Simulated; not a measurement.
A first try at a ranking of conformers of C3H6F2O, SMILES COC(F)CF, using the program, Python API.

`run_conformers.py`
```python
"""Conformer energies of C3H6F2O."""

import dft as az
from rdkit import Chem
from rdkit.Chem import AllChem

BASIS = "cc-pVDZ"
FUNCTIONAL = "pbe"

rd = Chem.AddHs(Chem.MolFromSmiles("COC(F)CF"))
ids = list(AllChem.EmbedMultipleConfs(rd, numConfs=20, randomSeed=468, pruneRmsThresh=0.4))
field = [energy for _, energy in AllChem.MMFFOptimizeMoleculeConfs(rd)]
distinct = {round(e, 2): i for i, e in zip(ids, field)}
chosen = sorted(distinct.items())[:3]
found = []
for force_field, index in chosen:
    c3h6f2o = az.Crystal.molecule()
    for atom, xyz in zip(rd.GetAtoms(), rd.GetConformer(index).GetPositions()):
        c3h6f2o = c3h6f2o.atom(atom.GetSymbol(), xyz.round(5).tolist())
    calculation = c3h6f2o.calculation().basis(gaussian=BASIS).functional(FUNCTIONAL)
    found.append(calculation.run(threads=1, backend="cpu").report()["free_energy_ev"])
print("conformer   MMFF (kcal/mol)   this level (eV)")
for (force_field, index), e in zip(chosen, found):
    print(f"{index:9d} {force_field - chosen[0][0]:17.2f} {(e - min(found)):17.3f}")
```

```console
$ python run_conformers.py
Traceback (most recent call last):
  File "run_conformers.py", line 21, in <module>
    found.append(calculation.run(threads=1, backend="cpu").report()["free_energy_ev"])
                 ~~~~~~~~~~~~~~~~~~~~~~~~~~~~~~~~~~~~~~~~~~~~~~~~^^
TypeError: 'dict' object is not callable
$ echo $?
1
```

Why does it end like this?

The fault: report is a dict, not a method. Mended:

```diff
--- before
+++ after
@@ -20,3 +20,3 @@
     calculation = c3h6f2o.calculation().basis(gaussian=BASIS).functional(FUNCTIONAL)
-    found.append(calculation.run(threads=1, backend="cpu").report()["free_energy_ev"])
+    found.append(calculation.run(threads=1, backend="cpu").report["free_energy_ev"])
 print("conformer   MMFF (kcal/mol)   this level (eV)")
```

After the fix:

```console
$ python run_conformers.py
conformer   MMFF (kcal/mol)   this level (eV)
        3              0.00             0.000
        4              1.61             0.076
        1              2.36             0.105
```

The conformers keep their force-field geometries. Run time: 10 s on 1 thread of Arm Neoverse V2, with other jobs on the host, peak memory 0.27 GiB.
